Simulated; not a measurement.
Harmonic frequencies (cm⁻¹) at PBE0-D4/def2-TZVP from the program: 121, 196, 239, 361, 424, 540, 553, 646, 795, 843, 955, 1095, 1139, 1192, 1267, 1295, 1348, 1457, 1484, 1663, 3010, 3120, 3556, 3643.

Each molecule was computed in one conformer, which needn't be the lowest.

Question: Which molecule is it?
A. `SCC1CO1`
B. `NCC(F)(F)F`
C. `CNC(F)(F)F`
D. `CCC=O`

Answer: B.

Wall-clock times of runs on species here: PBE0-D4/def2-TZVP vibrational analysis (4 runs), 49 s to 2.9 min each. They ran on 4 threads of various Arm Neoverse and Intel Xeon processors. Shared hosts; development build.
